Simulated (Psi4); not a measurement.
# M06-L/aug-cc-pVTZ run of H3O+ (oxonium)

What is the energy change on altering one bond length of H3O+ (oxonium) at M06-L/aug-cc-pVTZ? 

Program for the calculation: Psi4 1.11.

**1. The structure to begin with**

H3O+ has 4 atoms, charge +1, and is taken as a singlet. SMILES: `[OH3+]`. The coordinates come from a PBE0-D4/def2-TZVP relaxation.

Bond lengths: O1–H2 0.978 Å, O1–H3 0.978 Å, O1–H4 0.978 Å. Angles: H2–O1–H3 113.0°, H2–O1–H4 113.0°, H3–O1–H4 113.0°.

**2. Energy and gradient at M06-L/aug-cc-pVTZ**

job.dat reads:

```
memory 2200 mb

molecule {
  1 1
  O
  H 1 R2
  H 1 R3 2 A3
  H 1 R4 2 A4 3 D4

  R2 = 0.978205
  R3 = 0.978205
  A3 = 113.02582
  R4 = 0.978188
  A4 = 113.01489
  D4 = -129.94022
  symmetry c1
  no_reorient
  no_com
}

set basis aug-cc-pVTZ
set puream true
set e_convergence 1e-09
set d_convergence 1e-08
set scf_type pk
set dft_radial_points 99
set dft_spherical_points 590

gradient("m06-l")
```

Launch:

```
$ psi4 -n 1 job.dat job.out
```

job.out:

```text
[...]
  Running in c1 symmetry.
[...]
  Nuclear repulsion =   13.956305618847713
[...]
  Multiplicity = 1
[...]
  Nalpha       = 5
  Nbeta        = 5
[...]
    Number of basis functions: 115
[...]
   @RKS iter   1:   -76.62508708001440    1.43752e-01   4.82894e-03 ADIIS/DIIS
[...]
   @RKS iter   9:   -76.72127656915670   -1.17950e-12   1.90947e-09 DIIS
[...]
    Orbital Energies [Eh]
    ---------------------
    Doubly Occupied:
       1A    -19.402269     2A     -1.421694     3A     -0.896072
       4A     -0.896042     5A     -0.697352
[...]
  @RKS Final Energy:   -76.72127656915670
   => Energetics <=
    Nuclear Repulsion Energy =             13.9563056188477130
    One-Electron Energy =                -128.6207221885118201
    Two-Electron Energy =                  47.3627679381596494
    DFT Exchange-Correlation Energy =      -9.4196279376522405
    Empirical Dispersion Energy =           0.0000000000000000
    VV10 Nonlocal Energy =                  0.0000000000000000
    Total Energy =                        -76.7212765691567000
[...]
 Multipole Moments:
 ------------------------------------------------------------------------------------
     Multipole            Electronic (a.u.)      Nuclear  (a.u.)        Total (a.u.)
 ------------------------------------------------------------------------------------
 L = 1.  Multiply by 2.5417464519 to convert [e a0] to [Debye]
 Dipole X            :          0.0337199           -0.5440757           -0.5103558
 Dipole Y            :         -0.0157133            0.2540071            0.2382938
 Dipole Z            :         -0.0103825            0.1679938            0.1576113
 Magnitude           :                                                    0.5848831
[...]
  -Total Gradient:
     Atom            X                  Y                   Z
    ------   -----------------  -----------------  -----------------
       1       -0.001568730682     0.000736089600     0.000496087658
       2        0.001333537384    -0.000636510836     0.003025003052
       3        0.001328195220     0.002533748198    -0.001770168409
       4       -0.001083257676    -0.002633604387    -0.001753778141
[...]
```

Wall time 40 s (1 thread of Intel Xeon Platinum 8375C at 2.90GHz (Ice Lake), shared host); peak memory 0.83 GiB.

**3. The distorted shape at the same level**

h3o.json reads:

```json
{
 "schema_name": "qcschema_input",
 "schema_version": 1,
 "molecule": {
  "schema_name": "qcschema_molecule",
  "schema_version": 2,
  "symbols": ["O", "H", "H", "H"],
  "geometry": [0.51131643, -0.01884624, 0.10281433, 0.58140637, 1.82390129, 0.23112673, -0.77269012, -0.69596723, -1.45013803, 0.18229621, -0.84418412, 1.7237836],
  "molecular_charge": 1,
  "molecular_multiplicity": 1,
  "fix_symmetry": "c1",
  "fix_com": true,
  "fix_orientation": true
 },
 "driver": "gradient",
 "model": {
  "method": "m06-l",
  "basis": "aug-cc-pVTZ"
 },
 "keywords": {
  "puream": true,
  "e_convergence": 1e-09,
  "d_convergence": 1e-08,
  "scf_type": "pk",
  "dft_radial_points": 99,
  "dft_spherical_points": 590,
  "scf_properties": ["QUADRUPOLE", "DIPOLE", "LOWDIN_CHARGES"]
 }
}
```

Launch:

```
$ psi4 --qcschema h3o.json -n 1 --memory 2200MB
```

stdout:

```text
[...]
  Running in c1 symmetry.
[...]
  Nuclear repulsion =   13.346052389774892
[...]
  Multiplicity = 1
[...]
  Nalpha       = 5
  Nbeta        = 5
[...]
    Number of basis functions: 115
[...]
   @RKS iter   1:   -76.60847932009840    1.11481e-01   4.81154e-03 ADIIS/DIIS
[...]
   @RKS iter   9:   -76.70734737698886   -1.52056e-12   4.16925e-09 DIIS
[...]
    Orbital Energies [Eh]
    ---------------------
    Doubly Occupied:
       1A    -19.397388     2A     -1.393672     3A     -0.882655
       4A     -0.853183     5A     -0.682263
[...]
  @RKS Final Energy:   -76.70734737698886
   => Energetics <=
    Nuclear Repulsion Energy =             13.3460523897748917
    One-Electron Energy =                -127.6183891609761076
    Two-Electron Energy =                  46.9291642346814939
    DFT Exchange-Correlation Energy =      -9.3641748404691523
    Empirical Dispersion Energy =           0.0000000000000000
    VV10 Nonlocal Energy =                  0.0000000000000000
    Total Energy =                        -76.7073473769888636
[...]
 Multipole Moments:
 ------------------------------------------------------------------------------------
     Multipole            Electronic (a.u.)      Nuclear  (a.u.)        Total (a.u.)
 ------------------------------------------------------------------------------------
 L = 1.  Multiply by 2.5417464519 to convert [e a0] to [Debye]
 Dipole X            :         -4.2737418            4.0815439           -0.1921979
 Dipole Y            :         -0.0211575            0.1329800            0.1118225
 Dipole Z            :         -1.1787823            1.3272869            0.1485046
 Magnitude           :                                                    0.2673910
 L = 2.  Multiply by 1.3450342976 to convert [e a0^2] to [Debye ang]
 Quadrupole XX       :         -7.3655611            3.0598712           -4.3056899
 Quadrupole XY       :         -0.4696152            1.3672121            0.8975969
[...]
  -Total Gradient:
     Atom            X                  Y                   Z
    ------   -----------------  -----------------  -----------------
       1        0.041360832375     0.026541903712     0.058458558861
       2        0.003544222137     0.003260901498     0.000456126337
       3       -0.047662197167    -0.027759843140    -0.062306263436
       4        0.002740781829    -0.002037501543     0.003397147130
[...]
```

The result, in JSON:

```text
{
 "driver": "gradient",
 "model": {
  "method": "m06-l",
  "basis": "aug-cc-pVTZ"
 },
 "success": true,
 "return_result": [0.04136083237475965, 0.026541903712130825, 0.0584585588611323, 0.0035442221366032145, 0.003260901498332469, 0.0004561263368427059, -0.047662197166562975, -0.027759843139872162, -0.06230626343635942, 0.002740781829130526, -0.00203750154327359, 0.0033971471303545497],
 "properties": {
  "calcinfo_nbasis": 115,
  "calcinfo_nmo": 115,
  "calcinfo_nalpha": 5,
  "calcinfo_nbeta": 5,
  "calcinfo_natom": 4,
  "nuclear_repulsion_energy": 13.346052389774892,
  "return_energy": -76.70734737698886,
  "return_gradient": [0.04136083237475965, 0.026541903712130825, 0.0584585588611323, 0.0035442221366032145, 0.003260901498332469, 0.0004561263368427059, -0.047662197166562975, -0.027759843139872162, -0.06230626343635942, 0.002740781829130526, -0.00203750154327359, 0.0033971471303545497],
  "scf_one_electron_energy": -127.61838916097611,
  "scf_two_electron_energy": 46.929164234681494,
  "scf_xc_energy": -9.364174840469152,
  "scf_dipole_moment": [-0.19219789637426032, 0.11182253902356071, 0.14850459818259942],
  "scf_total_energy": -76.70734737698886,
  "scf_total_gradient": [0.04136083237475965, 0.026541903712130825, 0.0584585588611323, 0.0035442221366032145, 0.003260901498332469, 0.0004561263368427059, -0.047662197166562975, -0.027759843139872162, -0.06230626343635942, 0.002740781829130526, -0.00203750154327359, 0.0033971471303545497],
  "scf_iterations": 9
 }
}
```

Wall time 41 s (1 thread of Intel Xeon Platinum 8375C at 2.90GHz (Ice Lake), shared host); peak memory 0.81 GiB.

**4. What came out**

At M06-L/aug-cc-pVTZ:

| quantity | value |
| --- | --- |
| first shape: total energy | -76.72128 Eh |
| first shape: HOMO energy | -18.98 eV |
| first shape: LUMO energy | -7.51 eV |
| first shape: HOMO–LUMO gap | 11.47 eV |
| first shape: largest force on an atom | 0.173 eV/Å |
| distorted shape: total energy | -76.70735 Eh |
| distorted shape: HOMO energy | -18.57 eV |
| distorted shape: LUMO energy | -8.28 eV |
| distorted shape: HOMO–LUMO gap | 10.29 eV |
| distorted shape: largest force on an atom | 4.279 eV/Å |
| energy change with the O1–H3 bond stretched from 0.978 to 1.125 Å | 0.379 eV |

**Reading.** With the O1–H3 bond stretched from 0.978 to 1.125 Å the energy rises by 0.38 eV (36.6 kJ/mol). The first shape isn't relaxed at this level, so the change isn't measured from a minimum.
